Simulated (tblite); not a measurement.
# GFN1-xTB run of H3O+ (oxonium)

What is the energy difference between two shapes of H3O+ (oxonium) at GFN1-xTB? The job is set up through a Python script.

The results are computed with tblite 0.8.0.

5 further runs of the same task are left out: 5 set aside as unsound or not needed.

## Step 1: The molecule

The species is H3O+ (4 atoms), meant as a singlet with charge +1. As SMILES, `[OH3+]`. Geometry: relaxed at GFN2-xTB.

Bond lengths: O1–H2 0.983 Å, O1–H3 0.983 Å, O1–H4 0.984 Å. Angles: H2–O1–H3 112.0°, H2–O1–H4 112.0°, H3–O1–H4 112.0°.

## Step 2: Energy and gradient at GFN1-xTB

File run.py:

```python
import json
import numpy as np
from tblite.interface import Calculator
from tblite.interface import symbols_to_numbers

geometry = """
O      0.196050    -0.061020    -0.056900
H      0.214230     0.919440     0.016470
H     -0.413410    -0.366620    -0.765680
H      0.003130    -0.491800     0.806120
"""
lines = [l.split() for l in geometry.strip().splitlines()]
symbols = [l[0] for l in lines]
numbers = np.array(symbols_to_numbers(symbols))
positions = np.array([l[1:4] for l in lines], float) / 0.5291772

calculator = Calculator("GFN1-xTB", numbers, positions, charge=1, uhf=0)
calculator.set("verbosity", 0)
sp = calculator.singlepoint()

print(f"Total energy: {sp.get('energy') * 27.211386:.8f} eV")
eps = np.atleast_2d(sp.get("orbital-energies")) * 27.211386
occ = np.atleast_2d(sp.get("orbital-occupations"))
filled = occ.sum(axis=0) if eps.shape[0] == 1 else occ[0]
homo = np.nonzero(filled > 0.5)[0].max()
print("  MO   occupation   energy/eV")
for i in range(max(0, homo - 4), min(eps.shape[1], homo + 5)):
    print(f"{i + 1:4d} {filled[i]:10.4f} {eps[0, i]:12.4f}")
mu = sp.get("dipole") * 2.541746
print(f"dipole: {np.linalg.norm(mu):.4f} D, components " + " ".join(f"{c:.4f}" for c in mu))
q = sp.get("charges")
g = sp.get("gradient")
print("atom     charge      dE/dx        dE/dy        dE/dz   (Eh/bohr)")
for i, s in enumerate(symbols):
    print(f"{s:<2}{i + 1:<3} {q[i]:9.4f} {g[i, 0]:12.7f} {g[i, 1]:12.7f} {g[i, 2]:12.7f}")
print(f"gradient norm {np.linalg.norm(g):.6f} Eh/bohr")
out = {k: np.asarray(sp.get(k)).tolist() for k in ("energy", "gradient", "charges", "dipole", "orbital-energies", "orbital-occupations")}
out.update(symbols=symbols, positions=(positions * 0.529177210903).tolist())
json.dump(out, open("results.json", "w"))
```

Launch:

```bash
$ python run.py
```

What it wrote:

```text
Total energy: -157.18148326 eV
  MO   occupation   energy/eV
   1     2.0000     -31.6478
   2     2.0000     -27.2077
   3     2.0000     -27.2070
   4     2.0000     -25.2726
   5     0.0000     -14.0362
   6     0.0000     -10.2446
   7     0.0000     -10.2437
   8     0.0000      -0.8227
dipole: 1.4910 D, components -1.3719 0.4271 0.3981
atom     charge      dE/dx        dE/dy        dE/dz   (Eh/bohr)
O 1     -0.4785    0.0058661   -0.0016677   -0.0018288
H 2      0.4928   -0.0006870    0.0045681    0.0005558
H 3      0.4928   -0.0035075   -0.0011422   -0.0029493
H 4      0.4928   -0.0016716   -0.0017582    0.0042222
gradient norm 0.010402 Eh/bohr
```

It took 0.14 s on 1 thread of Intel Xeon Platinum 8275CL at 3.00GHz (Skylake/Cascade Lake), shared host.

## Step 3: The distorted shape: the charge distribution at GFN1-xTB

File molecule.sdf:

```

     RDKit          3D

  4  3  0  0  0  0  0  0  0  0999 V2000
    0.1928   -0.1094   -0.0244 O   0  0  0  0  0  0  0  0  0  0  0  0
    0.2432    0.8856    0.1127 H   0  0  0  0  0  0  0  0  0  0  0  0
   -0.4077   -0.4078   -0.7018 H   0  0  0  0  0  0  0  0  0  0  0  0
   -0.1186   -0.4841    0.7559 H   0  0  0  0  0  0  0  0  0  0  0  0
  2  1  1  0
  3  1  1  0
  4  1  1  0
M  CHG  1   1   1
M  END
$$$$
```

File xtb_job.py:

```python
"""GFN1-xTB single point with population analysis"""
import json
import numpy as np
from tblite.interface import Calculator
from rdkit import Chem

mol = Chem.MolFromMolFile("molecule.sdf", removeHs=False, sanitize=False)
symbols = [a.GetSymbol() for a in mol.GetAtoms()]
numbers = np.array([a.GetAtomicNum() for a in mol.GetAtoms()])
positions = mol.GetConformer().GetPositions() / 0.529177210903

calc = Calculator("GFN1-xTB", numbers, positions, charge=1, uhf=0)
calc.add("bond-orders")
calc.add("molecular-multipoles")
result = calc.singlepoint()

thr = 0.2
print(f"Energy: {result.get('energy') * 2625.4996:.8f} kJ/mol")
eps = np.atleast_2d(result.get("orbital-energies")) * 27.211386
occ = np.atleast_2d(result.get("orbital-occupations"))
filled = occ.sum(axis=0) if eps.shape[0] == 1 else occ[0]
homo = np.nonzero(filled > 0.5)[0].max()
print(f"HOMO {eps[0, homo]:.4f} eV")
if homo + 1 < eps.shape[1]:
    print(f"LUMO {eps[0, homo + 1]:.4f} eV, gap {eps[0, homo + 1] - eps[0, homo]:.4f} eV")
mu = result.get("dipole") * 2.541746
print(f"Dipole moment: {np.linalg.norm(mu):.4f} D, components " + " ".join(f"{c:.4f}" for c in mu))
q = result.get("charges")
print("atom     charge    atomic energy/Eh")
for i, (s, e) in enumerate(zip(symbols, result.get("energies"))):
    print(f"{s:<2}{i + 1:<3} {q[i]:9.4f} {e:14.6f}")
bo = result.get("bond-orders")
bo = bo[..., 0] if bo.ndim == 3 else bo
print("Wiberg-Mayer bond orders above {}:".format(thr))
for i in range(len(symbols)):
    for k in range(i):
        if bo[i, k] > thr:
            print(f"  {symbols[k]}{k + 1}-{symbols[i]}{i + 1}  {bo[i, k]:.3f}")
print("traceless quadrupole (xx xy yy xz yz zz, e bohr^2):", np.round(result.get("quadrupole"), 4))
out = {k: np.asarray(result.get(k)).tolist() for k in ("energy", "gradient", "charges", "dipole", "orbital-energies", "orbital-occupations", "bond-orders", "energies", "quadrupole")}
out.update(symbols=symbols, positions=(positions * 0.529177210903).tolist())
json.dump(out, open("results.json", "w"))
```

Launch:

```bash
$ python xtb_job.py
```

What it wrote:

```text
------------------------------------------------------------
  cycle        total energy    energy error   density error
------------------------------------------------------------
      1     -5.717744387470  -5.7762417E+00   5.2615171E-01
      2     -5.764234638110  -4.6490251E-02   2.2216546E-01
      3     -5.770674961776  -6.4403237E-03   4.1759213E-02
      4     -5.770786808857  -1.1184708E-04   1.2754870E-02
      5     -5.770842800388  -5.5991532E-05   1.4742681E-04
      6     -5.770842787223   1.3164906E-08   2.2563980E-04
      7     -5.770842804901  -1.7677341E-08   3.5427051E-06
------------------------------------------------------------

 total:                                   0.001 sec
Energy: -15151.34547593 kJ/mol
HOMO -25.5717 eV
LUMO -14.1475 eV, gap 11.4241 eV
Dipole moment: 1.7575 D, components -1.6068 0.4321 0.5660
atom     charge    atomic energy/Eh
O 1     -0.4721      -4.911463
H 2      0.4997      -0.278206
H 3      0.4917      -0.286813
H 4      0.4808      -0.294362
Wiberg-Mayer bond orders above 0.2:
  O1-H2  0.746
  O1-H3  0.755
  O1-H4  0.768
traceless quadrupole (xx xy yy xz yz zz, e bohr^2): [-2.0827  3.0837  1.2255  1.5035  0.2324  0.8572]
```

It took 0.2 s on 1 thread of Intel Xeon Platinum 8275CL at 3.00GHz (Skylake/Cascade Lake), shared host.

Atomic charges (e):

| atom | Mulliken |
| --- | --- |
| O1 | -0.472 |
| H2 | +0.500 |
| H3 | +0.492 |
| H4 | +0.481 |

## Step 4: Results

Level: GFN1-xTB.

| quantity | value |
| --- | --- |
| first shape: total energy | -5.77631 Eh |
| first shape: HOMO energy | -25.27 eV |
| first shape: LUMO energy | -14.04 eV |
| first shape: HOMO–LUMO gap | 11.24 eV |
| first shape: largest force on an atom | 0.327 eV/Å |
| distorted shape: total energy | -5.77084 Eh |
| distorted shape: HOMO energy | -25.57 eV |
| distorted shape: LUMO energy | -14.15 eV |
| distorted shape: HOMO–LUMO gap | 11.42 eV |
| distorted shape: largest force on an atom | 3.102 eV/Å |
| energy change with the atoms displaced | 0.149 eV |

In words: With the atoms displaced the energy rises by 0.15 eV (14.4 kJ/mol). The first shape isn't relaxed at this level, so the change isn't measured from a minimum. The largest force (first shape) is 0.33 eV/Å: the shape isn't a stationary point for this species at this level.
